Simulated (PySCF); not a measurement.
Calculation: PBE-D3(BJ)/def2-TZVP // PBE0-D3(BJ)/def2-TZVP in PySCF. All species are isolated molecules in the gas phase. One relaxed conformer stands for a flexible species; it need not be the lowest. 

Reference species (SMILES): `C[CH]C=O` (C–C–C–O torsion 180°) (neutral, multiplicity 2).

| Item | Result |
|---|---|
| highest occupied spin orbital | -5.65 eV |

Changed species: `[CH]=O` (radical fragment; the reference has radical fragment).

Problem. Give the shifts of the highest occupied spin orbital.

Solution. the highest occupied spin orbital increases by 0.83 eV, to -4.82 eV.
